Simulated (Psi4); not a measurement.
# BH5O (B(H2O)H3) at PBE/cc-pVDZ (density fitting with cc-pvtz-jkfit, sweep point 4)

Aim: the vertical singlet–triplet gap of BH5O (B(H2O)H3) at PBE/cc-pVDZ (density fitting with cc-pvtz-jkfit, sweep point 4), from 2 runs. 

Program for the calculation: Psi4 1.11.

## 1. The molecule

BH5O: 7 atoms, total charge 0, spin state singlet. SMILES: `[H]B([H])([H])<-O`. Geometry: relaxed at GFN2-xTB.

Bond lengths: B1–O2 1.700 Å, O2–H3 0.963 Å, O2–H4 0.962 Å, B1–H5 1.182 Å, B1–H6 1.191 Å, B1–H7 1.182 Å. Angles: B1–O2–H3 102.2°, B1–O2–H4 102.2°, O2–B1–H5 103.7°, O2–B1–H6 104.3°, O2–B1–H7 103.7°, H3–O2–H4 109.6°, H5–B1–H6 114.2°, H5–B1–H7 114.8°, H6–B1–H7 114.2°.

## 2. The energy at PBE/cc-pVDZ (density fitting with cc-pvtz-jkfit, sweep point 4)

Input file job.py:

```python
import psi4

psi4.set_memory('1600 MB')
psi4.set_num_threads(1)
psi4.set_output_file('run.log', False)

molecule = psi4.geometry("""
0 1
B      0.067800    -0.111690    -0.668890
O      0.100820    -0.146640     1.030730
H     -0.836060    -0.142600     1.252490
H      0.486320     0.708910     1.244780
H      1.210120    -0.068530    -0.970290
H     -0.544260     0.876330    -0.930190
H     -0.484730    -1.115770    -0.958620
symmetry c1
""")

psi4.set_options(dict(basis='cc-pVDZ', puream=True, scf_type='df', dft_radial_points=99, dft_spherical_points=590, df_basis_scf='cc-pvtz-jkfit'))

result = psi4.energy('pbe', molecule=molecule)
print(f'total energy {result:.8f} hartree = {result * 27.211386:.5f} eV')
```

On the command line:

```sh
python job.py
```

run.log:

```text
[...]
  Running in c1 symmetry.
[...]
  Nuclear repulsion =   38.322877331886730
[...]
  Multiplicity = 1
[...]
  Nalpha       = 9
  Nbeta        = 9
[...]
    Number of basis functions: 53
[...]
   @DF-RKS iter   1:  -102.69505105890930   -2.40306e-01   1.15333e-02 DIIS/ADIIS
[...]
   @DF-RKS iter   8:  -102.91149248846297   -3.59782e-09   2.26881e-07 DIIS
[...]
    Orbital Energies [Eh]
    ---------------------
    Doubly Occupied:
       1A    -18.865253     2A     -6.462904     3A     -1.024742
       4A     -0.574038     5A     -0.484973     6A     -0.399516
       7A     -0.338701     8A     -0.249017     9A     -0.241687
[...]
  @DF-RKS Final Energy:  -102.91149248846297
   => Energetics <=
    Nuclear Repulsion Energy =             38.3228773318867297
    One-Electron Energy =                -214.9217082348584995
    Two-Electron Energy =                  88.0556467043412567
    DFT Exchange-Correlation Energy =     -14.3683082898324539
    Empirical Dispersion Energy =           0.0000000000000000
    VV10 Nonlocal Energy =                  0.0000000000000000
    Total Energy =                       -102.9114924884629687
[...]
 Multipole Moments:
 ------------------------------------------------------------------------------------
     Multipole            Electronic (a.u.)      Nuclear  (a.u.)        Total (a.u.)
 ------------------------------------------------------------------------------------
 L = 1.  Multiply by 2.5417464519 to convert [e a0] to [Debye]
 Dipole X            :          0.1553119           -0.4776434           -0.3223316
 Dipole Y            :         -0.2203343            0.7347283            0.5143940
 Dipole Z            :          2.3255296           -0.7181296            1.6074000
 Magnitude           :                                                    1.7182065
[...]
```

Standard output:

```text
total energy -102.91149249 hartree = -2800.36435 eV
```

Wall time 6.6 s (1 thread of AMD EPYC 9R45 (Zen 5), shared host); peak memory 0.84 GiB.

## 3. The triplet

Input file run.py:

```python
import psi4

psi4.set_memory('1600 MB')
psi4.set_num_threads(1)
psi4.set_output_file('bh5o.out', False)

molecule = psi4.geometry("""
0 3
B      0.067800    -0.111690    -0.668890
O      0.100820    -0.146640     1.030730
H     -0.836060    -0.142600     1.252490
H      0.486320     0.708910     1.244780
H      1.210120    -0.068530    -0.970290
H     -0.544260     0.876330    -0.930190
H     -0.484730    -1.115770    -0.958620
symmetry c1
""")

psi4.set_options({
    'basis': 'cc-pVDZ',
    'reference': 'uks',
    'puream': True,
    'scf_type': 'df',
    'dft_radial_points': 99,
    'dft_spherical_points': 590,
    'df_basis_scf': 'cc-pvtz-jkfit',
    'maxiter': 150,
})

result, w = psi4.energy("pbe", molecule=molecule, return_wfn=True)
print('E =', round(result, 9))
```

On the command line:

```sh
python run.py
```

bh5o.out:

```text
[...]
  Running in c1 symmetry.
[...]
  Nuclear repulsion =   38.322877331886730
[...]
  Multiplicity = 3
[...]
  Nalpha       = 10
  Nbeta        = 8
[...]
    Number of basis functions: 53
[...]
   @DF-UKS iter   1:  -102.38490938426051    6.98353e-02   1.19425e-02 ADIIS/DIIS
[...]
   @DF-UKS iter  13:  -102.67464040151005   -1.66537e-08   7.27533e-07 DIIS
[...]
   @S^2 Observed:                2.002540219E+00
[...]
    Orbital Energies [Eh]
    ---------------------
    Alpha Occupied:
       1A    -18.857799     2A     -6.544506     3A     -1.017143
       4A     -0.559830     5A     -0.535946     6A     -0.447179
       7A     -0.378398     8A     -0.348529     9A     -0.318994
      10A     -0.046466
    Alpha Virtual:
      11A      0.040502    12A      0.044037    13A      0.085962
      14A      0.112544    15A      0.115888    16A      0.201003
      17A      0.230886    18A      0.258055    19A      0.452783
      20A      0.455293    21A      0.469136    22A      0.536678
      23A      0.537434    24A      0.562224    25A      0.621795
[...]
  @DF-UKS Final Energy:  -102.67464040151005
   => Energetics <=
    Nuclear Repulsion Energy =             38.3228773318867297
    One-Electron Energy =                -214.2458989757136862
    Two-Electron Energy =                  87.5143456787156424
    DFT Exchange-Correlation Energy =     -14.2659644363987272
    Empirical Dispersion Energy =           0.0000000000000000
    VV10 Nonlocal Energy =                  0.0000000000000000
    Total Energy =                       -102.6746404015100467
[...]
 Multipole Moments:
 ------------------------------------------------------------------------------------
     Multipole            Electronic (a.u.)      Nuclear  (a.u.)        Total (a.u.)
 ------------------------------------------------------------------------------------
 L = 1.  Multiply by 2.5417464519 to convert [e a0] to [Debye]
 Dipole X            :          0.2999859           -0.4776434           -0.1776576
 Dipole Y            :         -0.4409040            0.7347283            0.2938244
 Dipole Z            :          0.6499975           -0.7181296           -0.0681321
 Magnitude           :                                                    0.3500528
[...]
```

The script printed:

```text
E = -102.674640402
```

It took 14 s on 1 thread of AMD EPYC 9R45 (Zen 5), shared host; peak memory 0.84 GiB.

## 4. What came out

Level: PBE/cc-pVDZ (density fitting with cc-pvtz-jkfit, sweep point 4).

```
                                        quantity          value
                           singlet: total energy  -102.91149 Eh
                          singlet: dipole moment         4.37 D
                            singlet: HOMO energy       -6.58 eV
                            singlet: LUMO energy       -0.80 eV
                          singlet: HOMO–LUMO gap        5.78 eV
                           triplet: total energy  -102.67464 Eh
                          triplet: dipole moment         0.89 D
     triplet: HOMO energy (highest over α and β)       -1.26 eV
                                   triplet: ⟨S²⟩          2.003
vertical energy of the triplet above the singlet       6.445 eV
```

In words: At this shape the triplet lies 6.45 eV (149 kcal/mol) above the singlet.
